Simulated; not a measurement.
Input:
A basis named .json is the Basis Set Exchange file of that set.

Input:
```yaml
crystal:
  periodic: [false, false, false]
  atoms:
    - {symbol: F, position_ang: [-0.00000000, -0.00000000, -0.09245367]}
    - {symbol: H, position_ang: [0.00000000, 0.00000000, 0.83208299]}
basis:
  gaussian:
    orbitals: aug-cc-pVTZ
    fitting: {mean_field: def2-universal-jkfit, correlation: aug-cc-pVTZ-RIFIT.json}
magnetization: {spin_polarized: true, initial_magnetization: 2}
correlation: {method: mp2, electrons: outside_noble_gas}
```

### Question
What final total energy does it print?

### Answer
-99.96309 Eh (RI-MP2/aug-cc-pVTZ). The basis has 69 functions.

This state (charge 0, triplet) is run at the relaxed geometry of the species with charge 0 and multiplicity 1, and is a spin state other than that species' own.
